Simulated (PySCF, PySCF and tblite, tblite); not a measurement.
# C₃H₆O₂S: a path driven as ring inversion, and NMR exchange

How fast is ring inversion in C₃H₆O₂S (`O=[S@@]1CCOC1`), and when do the exchanging lines merge?

Programs: PySCF 2.14.0 with density-fitted response routines of our own, and tblite 0.8.0. All values are computed, except where a source is named. Atoms count from 0 throughout.

## (1) The molecule as given

12 atoms, charge 0, multiplicity 1; geometry from: force field or distance geometry start.

Bonds of the start (Å): C2–C3 1.49, C2–H6 1.10, C2–H7 1.10, C3–H8 1.10, C3–H9 1.10, C3–O4 1.43, C5–H10 1.09, C5–H11 1.10, O0–S1 1.50, O4–C5 1.43, S1–C2 1.81, S1–C5 1.83.

## (2) GFN2-xTB relaxation, start minimum

Job settings and geometry (Å):

```
{"job": {"xc": "GFN2-xTB", "basis": "xTB", "kind": "relax"}, "charge": 0, "multiplicity": 1}
O      0.310700     2.333200     0.203800
S      0.368000     1.225300    -0.808700
C     -1.070500     0.162100    -0.524800
C     -0.657500    -0.772200     0.560300
O      0.644600    -1.243200     0.210200
C      1.435300    -0.089500    -0.106200
H     -1.257800    -0.370200    -1.467300
H     -1.950200     0.768900    -0.267400
H     -0.597700    -0.290800     1.548500
H     -1.337000    -1.636800     0.652400
H      2.200100    -0.363700    -0.838200
H      1.913300     0.276200     0.811400
```

The run is started by

```sh
OMP_NUM_THREADS=1 python ens_run.py task.json out
```

The driver reads the study from task.json and runs its stages one after another.

The program printed:

```text
step      E/eV     max force
  0    -566.79956    2.269
  1    -566.90633    0.879
  2    -566.92354    0.313
  3    -566.93163    0.283
  4    -566.93836    0.244
  5    -566.94340    0.221
  6    -566.94745    0.194
  7    -566.95005    0.157
  8    -566.95158    0.120
  9    -566.95267    0.113
 10    -566.95358    0.102
 11    -566.95434    0.102
 12    -566.95498    0.078
 13    -566.95553    0.098
 14    -566.95604    0.085
 15    -566.95646    0.055
 16    -566.95673    0.044
 17    -566.95693    0.046
 18    -566.95713    0.049
 19    -566.95740    0.054
 20    -566.95773    0.055
 21    -566.95808    0.060
 22    -566.95845    0.065
 23    -566.95888    0.058
 24    -566.95940    0.072
 25    -566.95992    0.082
 26    -566.96036    0.064
 27    -566.96073    0.053
 28    -566.96107    0.051
 29    -566.96137    0.057
 30    -566.96159    0.052
 31    -566.96177    0.041
 32    -566.96195    0.051
 33    -566.96217    0.050
 34    -566.96240    0.062
 35    -566.96262    0.056
 36    -566.96285    0.063
 37    -566.96312    0.081
 38    -566.96341    0.067
 39    -566.96362    0.041
 40    -566.96375    0.030
 41    -566.96384    0.034
 42    -566.96394    0.037
 43    -566.96402    0.025
 44    -566.96408    0.020
 45    -566.96413    0.021
 46    -566.96419    0.026
 47    -566.96423    0.020
 48    -566.96427    0.012
 49    -566.96428    0.011
 50    -566.96430    0.009
 51    -566.96431    0.010
 52    -566.96432    0.008
 53    -566.96432    0.006
 54    -566.96432    0.005
 55    -566.96433    0.004
 56    -566.96433    0.003
 57    -566.96433    0.002
```

Relaxing gained 0.165 eV and moved the atoms by 0.12 Å on average (rms).

## (3) Relaxed scan, ring torsion 0 driven

Job settings and geometry (Å):

```
{"job": {"xc": "GFN2-xTB", "basis": "xTB", "coordinate": [["t", [5, 1, 2, 3], 1.0]], "kind": "drive"}, "charge": 0, "multiplicity": 1}
O      0.384634     2.331733     0.057487
S      0.377519     1.217544    -0.889459
C     -1.116461     0.181628    -0.504258
C     -0.630683    -0.820271     0.535759
O      0.651956    -1.238198     0.131330
C      1.436319    -0.114845    -0.066729
H     -1.404493    -0.312413    -1.429376
H     -1.909661     0.830827    -0.147735
H     -0.584244    -0.338611     1.523155
H     -1.255664    -1.712439     0.593321
H      2.282163    -0.377580    -0.698848
H      1.769814     0.351940     0.869325
```

The program printed:

```text
point  coordinate     E/eV
  0      8.200     -566.95689
  1      0.400     -566.93772
  2     -7.400     -566.91156
  3    -15.300     -566.88349
```

The highest point is number 3, 1.7 kcal/mol above the first.

## (4) Relaxed scan, ring torsion 2 driven

Job settings and geometry (Å):

```
{"job": {"xc": "GFN2-xTB", "basis": "xTB", "coordinate": [["t", [2, 3, 4, 5], 1.0]], "kind": "drive"}, "charge": 0, "multiplicity": 1}
O      0.387758     2.331862     0.043633
S      0.379327     1.215031    -0.900150
C     -1.115066     0.181147    -0.511035
C     -0.629024    -0.818133     0.531149
O      0.653125    -1.238009     0.127156
C      1.438262    -0.115844    -0.074795
H     -1.404714    -0.314710    -1.434610
H     -1.907256     0.831567    -0.154721
H     -0.581524    -0.333291     1.516855
H     -1.254522    -1.709717     0.591920
H      2.283272    -0.380706    -0.707236
H      1.773366     0.352812     0.859706
```

The program printed:

```text
point  coordinate     E/eV
  0     40.800     -566.91885
  1     27.600     -566.82691
  2     13.500     -566.81024
  3     -0.000     -566.80360
  4    -13.400     -566.81168
  5    -27.000     -566.83457
  6    -40.500     -566.87802
  7    -53.200     -566.90284
```

The highest point is number 3, 2.7 kcal/mol above the first.

## (5) Nudged elastic band, leg 1

Job settings and geometry (Å):

```
{"job": {"xc": "GFN2-xTB", "basis": "xTB", "kind": "neb"}, "charge": 0, "multiplicity": 1}
O      0.384634     2.331733     0.057487
S      0.377519     1.217544    -0.889459
C     -1.116461     0.181628    -0.504258
C     -0.630683    -0.820271     0.535759
O      0.651956    -1.238198     0.131330
C      1.436319    -0.114845    -0.066729
H     -1.404493    -0.312413    -1.429376
H     -1.909661     0.830827    -0.147735
H     -0.584244    -0.338611     1.523155
H     -1.255664    -1.712439     0.593321
H      2.282163    -0.377580    -0.698848
H      1.769814     0.351940     0.869325
```

The program printed:

```text
image   E - E0 / eV
  0       0.0000
  1       0.0591
  2       0.0045
  3       0.1245
  4       0.1570
  5       0.1009
  6       0.0602
```

The highest point is number 4, 3.6 kcal/mol above the first.

## (6) Saddle search, leg 1

Job settings and geometry (Å):

```
{"job": {"xc": "GFN2-xTB", "basis": "xTB", "kind": "saddle"}, "charge": 0, "multiplicity": 1}
O      0.285957     2.283695     0.467384
S      0.401676     1.375350    -0.665462
C     -1.007511     0.174754    -0.549938
C     -0.673984    -0.738458     0.626376
O      0.717384    -0.691150     0.907837
C      1.431351    -0.087429    -0.110237
H     -1.023755    -0.359213    -1.498006
H     -1.935893     0.719277    -0.411378
H     -1.182815    -0.410963     1.537835
H     -0.966347    -1.774406     0.410249
H      1.559524    -0.724193    -0.996176
H      2.394415     0.232736     0.281515
```

The program printed:

```text
step      E/eV     max force
  0    -566.80735   0.0253
  1    -566.80299   0.1550
  2    -566.80720   0.0297
  3    -566.80563   0.0424
  4    -566.80412   0.0471
  5    -566.80337   0.0716
  6    -566.80373   0.0216
  7    -566.80369   0.0060
  8    -566.80369   0.0010
lowest wavenumbers (cm-1): -112.2 132.9 282.8 301.8 524.2 576.4
```

Point group C1; 1 imaginary mode, 112i cm⁻¹, carried by O4, C3, H8, H9. Steps downhill from it reached both ends.

## (7) Shieldings, start: BP86/pcSseg-1

Job settings and geometry (Å):

```
{"job": {"kind": "nmr", "xc": "BP86", "basis": "pcSseg-1", "pop": false}, "charge": 0, "multiplicity": 1}
O      0.384634     2.331733     0.057487
S      0.377519     1.217544    -0.889459
C     -1.116461     0.181628    -0.504258
C     -0.630683    -0.820271     0.535759
O      0.651956    -1.238198     0.131330
C      1.436319    -0.114845    -0.066729
H     -1.404493    -0.312413    -1.429376
H     -1.909661     0.830827    -0.147735
H     -0.584244    -0.338611     1.523155
H     -1.255664    -1.712439     0.593321
H      2.282163    -0.377580    -0.698848
H      1.769814     0.351940     0.869325
```

The program printed:

```text
coarse grid: 10776 points
cycle   1  E = -666.1889353811  dE =  1.066e+00  |g| = 1.119e+00  |ddm| = 3.317e+00
cycle   2  E = -663.3853754897  dE =  2.804e+00  |g| = 3.444e+00  |ddm| = 6.463e+00
cycle   3  E = -666.3012086851  dE = -2.916e+00  |g| = 7.014e-01  |ddm| = 6.227e+00
cycle   4  E = -666.3967980361  dE = -9.559e-02  |g| = 3.584e-01  |ddm| = 1.159e+00
cycle   5  E = -666.4210058817  dE = -2.421e-02  |g| = 8.885e-02  |ddm| = 3.498e-01
cycle   6  E = -666.4223911273  dE = -1.385e-03  |g| = 4.141e-02  |ddm| = 9.226e-02
cycle   7  E = -666.4227147229  dE = -3.236e-04  |g| = 1.238e-02  |ddm| = 3.621e-02
cycle   8  E = -666.4227493023  dE = -3.458e-05  |g| = 3.776e-03  |ddm| = 1.752e-02
cycle   9  E = -666.4227521554  dE = -2.853e-06  |g| = 1.299e-03  |ddm| = 4.091e-03
final grid: 100024 points
cycle  10  E = -666.5073842211  dE = -2.399e-05  |g| = 1.339e-02  |ddm| = 2.958e-02
cycle  11  E = -666.5071876486  dE =  1.966e-04  |g| = 3.404e-02  |ddm| = 4.293e-02
cycle  12  E = -666.5074119642  dE = -2.243e-04  |g| = 4.908e-03  |ddm| = 3.610e-02
cycle  13  E = -666.5074165437  dE = -4.579e-06  |g| = 8.022e-04  |ddm| = 4.590e-03
cycle  14  E = -666.5074166559  dE = -1.122e-07  |g| = 2.858e-04  |ddm| = 9.257e-04
cycle  15  E = -666.5074166759  dE = -2.000e-08  |g| = 5.905e-05  |ddm| = 4.101e-04
cycle  16  E = -666.5074166768  dE = -8.772e-10  |g| = 1.683e-05  |ddm| = 7.668e-05
converged SCF energy = -666.5074166768

GIAO shielding tensors (ppm)
atom      isotropic    diamagn.    paramagn.     s11        s22        s33       span
  0 O      242.174     396.399    -154.225     -5.877    254.720    477.679    483.556
  1 S      104.326    1052.644    -948.319    -49.795     90.079    272.693    322.488
  2 C      118.927     255.737    -136.810     82.066    118.661    156.054     73.989
  3 C      106.983     246.926    -139.943     60.029     94.993    165.926    105.897
  4 O      227.489     395.578    -168.089    152.348    178.978    351.141    198.793
  5 C       71.456     251.968    -180.512     20.876     79.932    113.560     92.683
  6 H       29.480      30.911      -1.431     25.293     27.798     35.349     10.056
  7 H       29.235      30.659      -1.424     26.558     27.220     33.928      7.370
  8 H       27.356      30.324      -2.967     22.878     26.483     32.708      9.829
  9 H       26.883      29.033      -2.150     22.495     25.892     32.262      9.767
 10 H       25.802      29.393      -3.591     23.184     25.480     28.742      5.558
 11 H       27.648      30.270      -2.622     23.883     26.968     32.091      8.208
```

Wall time 27 s (1 thread of Intel Xeon Platinum 8488C, shared host); peak memory 0.58 GiB.

Key values: HOMO -5.43 eV, LUMO -0.52 eV; dipole 2.69 D.

## (8) Shieldings, saddle of leg 1: BP86/pcSseg-1

Job settings and geometry (Å):

```
{"job": {"kind": "nmr", "xc": "BP86", "basis": "pcSseg-1", "pop": false}, "charge": 0, "multiplicity": 1}
O      0.259287     2.252682     0.499721
S      0.390425     1.364727    -0.648323
C     -1.012378     0.156157    -0.560900
C     -0.684854    -0.731464     0.628257
O      0.723201    -0.832238     0.798799
C      1.441173    -0.086934    -0.125780
H     -1.010092    -0.387139    -1.503641
H     -1.947496     0.692747    -0.435796
H     -1.094483    -0.303480     1.550902
H     -1.091373    -1.741168     0.498246
H      1.666046    -0.647680    -1.043657
H      2.360544     0.263790     0.342172
```

The program printed:

```text
coarse grid: 10776 points
cycle   1  E = -666.1771351237  dE =  1.082e+00  |g| = 1.135e+00  |ddm| = 3.322e+00
cycle   2  E = -663.3410339659  dE =  2.836e+00  |g| = 3.532e+00  |ddm| = 7.376e+00
cycle   3  E = -666.3224961807  dE = -2.981e+00  |g| = 6.214e-01  |ddm| = 7.077e+00
cycle   4  E = -666.3887779701  dE = -6.628e-02  |g| = 3.772e-01  |ddm| = 1.156e+00
cycle   5  E = -666.4170228625  dE = -2.824e-02  |g| = 8.125e-02  |ddm| = 4.188e-01
cycle   6  E = -666.4181731050  dE = -1.150e-03  |g| = 4.025e-02  |ddm| = 9.409e-02
cycle   7  E = -666.4184878109  dE = -3.147e-04  |g| = 1.199e-02  |ddm| = 3.655e-02
cycle   8  E = -666.4185192376  dE = -3.143e-05  |g| = 3.532e-03  |ddm| = 1.813e-02
cycle   9  E = -666.4185217986  dE = -2.561e-06  |g| = 1.168e-03  |ddm| = 3.681e-03
final grid: 100024 points
cycle  10  E = -666.5030604816  dE = -2.004e-05  |g| = 1.317e-02  |ddm| = 2.587e-02
cycle  11  E = -666.5028740011  dE =  1.865e-04  |g| = 3.339e-02  |ddm| = 4.362e-02
cycle  12  E = -666.5030869458  dE = -2.129e-04  |g| = 4.656e-03  |ddm| = 3.769e-02
cycle  13  E = -666.5030911765  dE = -4.231e-06  |g| = 7.805e-04  |ddm| = 4.680e-03
cycle  14  E = -666.5030912906  dE = -1.141e-07  |g| = 2.786e-04  |ddm| = 9.776e-04
cycle  15  E = -666.5030913095  dE = -1.894e-08  |g| = 5.436e-05  |ddm| = 4.063e-04
cycle  16  E = -666.5030913103  dE = -7.778e-10  |g| = 1.547e-05  |ddm| = 8.849e-05
converged SCF energy = -666.5030913103

GIAO shielding tensors (ppm)
atom      isotropic    diamagn.    paramagn.     s11        s22        s33       span
  0 O      244.816     397.057    -152.241     -5.379    251.468    488.360    493.739
  1 S      106.691    1052.420    -945.729    -65.872     53.988    331.956    397.828
  2 C      121.776     256.779    -135.003     94.382    107.193    163.754     69.372
  3 C      106.249     245.038    -138.789     51.968     94.062    172.716    120.748
  4 O      267.943     395.745    -127.802    153.549    263.876    386.404    232.855
  5 C       79.528     251.509    -171.981     38.018     85.045    115.520     77.502
  6 H       29.343      31.590      -2.248     25.131     27.588     35.309     10.179
  7 H       28.779      30.566      -1.787     26.025     27.005     33.309      7.284
  8 H       26.466      29.574      -3.108     22.142     25.095     32.161     10.019
  9 H       26.813      28.953      -2.140     22.371     26.088     31.981      9.609
 10 H       27.206      30.256      -3.050     22.804     25.820     32.994     10.190
 11 H       26.397      29.027      -2.630     22.265     25.291     31.636      9.371
```

Wall time 22 s (1 thread of Intel Xeon Platinum 8488C, shared host); peak memory 0.58 GiB.

In short: HOMO -5.55 eV, LUMO -0.61 eV; dipole 3.46 D.

## (9) Shieldings, end: BP86/pcSseg-1

Job settings and geometry (Å):

```
{"job": {"kind": "nmr", "xc": "BP86", "basis": "pcSseg-1", "pop": false}, "charge": 0, "multiplicity": 1}
O      0.503062     2.414408    -0.467754
S      0.448479     1.072823    -1.038505
C     -1.109027     0.288138    -0.378919
C     -0.650872    -0.901770     0.455129
O      0.564998    -0.551982     1.069694
C      1.427789    -0.074495     0.096608
H     -1.745125     0.000846    -1.210345
H     -1.589385     1.056533     0.223262
H     -1.351327    -1.148827     1.254198
H     -0.508426    -1.783070    -0.189676
H      1.812989    -0.875787    -0.548581
H      2.236496     0.479911     0.566744
```

The program printed:

```text
coarse grid: 10776 points
cycle   1  E = -666.1788040789  dE =  1.076e+00  |g| = 1.134e+00  |ddm| = 3.331e+00
cycle   2  E = -662.9873290741  dE =  3.191e+00  |g| = 3.627e+00  |ddm| = 7.063e+00
cycle   3  E = -666.3108193072  dE = -3.323e+00  |g| = 6.565e-01  |ddm| = 6.809e+00
cycle   4  E = -666.3854853369  dE = -7.467e-02  |g| = 4.068e-01  |ddm| = 1.178e+00
cycle   5  E = -666.4184852960  dE = -3.300e-02  |g| = 8.972e-02  |ddm| = 4.180e-01
cycle   6  E = -666.4198397669  dE = -1.354e-03  |g| = 4.674e-02  |ddm| = 9.848e-02
cycle   7  E = -666.4202518899  dE = -4.121e-04  |g| = 1.427e-02  |ddm| = 4.113e-02
cycle   8  E = -666.4202968447  dE = -4.495e-05  |g| = 4.135e-03  |ddm| = 1.913e-02
cycle   9  E = -666.4203001774  dE = -3.333e-06  |g| = 1.582e-03  |ddm| = 4.591e-03
final grid: 100024 points
cycle  10  E = -666.5046092131  dE = -1.659e-05  |g| = 1.343e-02  |ddm| = 2.316e-02
cycle  11  E = -666.5044000046  dE =  2.092e-04  |g| = 3.517e-02  |ddm| = 4.202e-02
cycle  12  E = -666.5046371437  dE = -2.371e-04  |g| = 4.549e-03  |ddm| = 3.582e-02
cycle  13  E = -666.5046412663  dE = -4.123e-06  |g| = 8.208e-04  |ddm| = 4.420e-03
cycle  14  E = -666.5046414332  dE = -1.669e-07  |g| = 2.546e-04  |ddm| = 9.908e-04
cycle  15  E = -666.5046414490  dE = -1.584e-08  |g| = 5.443e-05  |ddm| = 3.519e-04
cycle  16  E = -666.5046414498  dE = -8.152e-10  |g| = 1.451e-05  |ddm| = 8.641e-05
converged SCF energy = -666.5046414498

GIAO shielding tensors (ppm)
atom      isotropic    diamagn.    paramagn.     s11        s22        s33       span
  0 O      228.070     395.263    -167.193    -28.879    248.965    464.123    493.002
  1 S       83.519    1052.379    -968.860    -56.528     62.798    244.288    300.816
  2 C      114.194     255.603    -141.409     60.945    120.164    161.473    100.529
  3 C      106.938     246.435    -139.497     57.627     97.897    165.292    107.665
  4 O      237.278     395.958    -158.680    168.321    228.350    315.162    146.841
  5 C       78.495     252.264    -173.769     47.477     74.307    113.701     66.224
  6 H       28.221      30.342      -2.120     25.795     27.145     31.724      5.929
  7 H       29.291      30.983      -1.692     25.965     27.688     34.221      8.256
  8 H       26.620      28.855      -2.235     22.213     25.478     32.169      9.956
  9 H       28.361      29.859      -1.498     22.594     27.716     34.772     12.177
 10 H       27.646      30.011      -2.365     22.946     27.449     32.543      9.597
 11 H       26.713      29.475      -2.762     23.539     25.395     31.206      7.667
```

Wall time 23 s (1 thread of Intel Xeon Platinum 8488C, shared host); peak memory 0.58 GiB.

This run: HOMO -5.38 eV, LUMO -0.52 eV; dipole 3.66 D.

(Continued in part 2 of 3.)
